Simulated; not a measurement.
Program: an electronic-structure code.

input.yaml

```yaml
crystal:
  periodic: [false, false, false]
  atoms:
    - { symbol: F, position_ang: [-1.226718, -0.201753, 0.99461] }
    - { symbol: C, position_ang: [-0.59734, 0.715336, 0.196974] }
    - { symbol: S, position_ang: [0.141827, -0.030383, -1.284596] }
    - { symbol: S, position_ang: [1.778062, -1.050782, -0.465687] }
    - { symbol: H, position_ang: [-1.333362, 1.445692, -0.184316] }
    - { symbol: H, position_ang: [0.183183, 1.226699, 0.7817] }
    - { symbol: H, position_ang: [1.115648, -2.172809, -0.084585] }
basis:
  gaussian: { orbitals: def2-SVP }
hamiltonian:
  xc: b3lyp
  dispersion: d4
md:
  timestep: 0.5
  n_steps: 25
  ensemble: nvt_langevin
  initial_velocities: maxwell_boltzmann
  seed: 536637
  friction: 0.5
```

Command:

```bash
$ dft run input.yaml --threads 1 --pin off --max-ram 2048MiB --backend cpu --events-out ev --progress --plain --runs-dir out
```

Question: What happens when this is run?

Answer: The program refused the input.

```
Error: invalid value for `md.temperature`: is required — the nvt_* ensembles, npt_langevin and the maxwell_boltzmann velocity draw need a target temperature in K
```

The B3LYP-D4/def2-SVP dynamics run behind this (7 atoms in its input) lasted 0.03 s of wall time on one thread of Intel Xeon 6975P-C (Granite Rapids). The host was shared, and the program was a development build.
